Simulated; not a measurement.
For Cu2Te (P6/mmm, No. 191), LDA (PAW) gives:

- lattice parameter a = 4.151 Å
- c axis length = 8.236 Å
- enthalpy of formation = 0.162 eV/atom

Task: What does r²SCAN-D4 (plane waves, PAW) give for the same quantities?

Result: 
- lattice constant a: 4.240 Å (rises by 2.1 %)
- lattice parameter c: 8.471 Å (grows by 2.9 %)
- formation enthalpy: 0.123 eV/atom (decreases by 0.039 eV/atom)

Changes are worked out from the printed values.

Unless a cell is named, each level is at its own relaxed cell (LDA 20.49, r²SCAN-D4 21.98 Å³/atom).

Levels without +SOC leave out spin–orbit coupling, which shifts energies and cells of such heavy elements.

Caveats: the relaxation could not lower the start's symmetry, so the cell can be a saddle point above a distorted one (LDA, r²SCAN-D4). The program's density-functional and Hartree–Fock values are scalar-relativistic unless marked +SOC, with PAW data made under PBE.
